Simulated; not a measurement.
We consider 1T (CdI2-type) HfTe2 (structure not from a measured cell), described by rVV10 (PAW).

**Question.** Give the computed interlayer binding energy and layer repeat distance.

**Answer.** 
- interlayer binding energy: 26.1 meV/Å²
- layer repeat distance: 6.745 Å

Note: the relaxation could not lower the start's symmetry, so the cell can be a saddle point above a distorted one.

Spin–orbit coupling is not included.

The computed numbers hold no vibrational or temperature effects.

Computing time: around 5 core-minutes (rough).
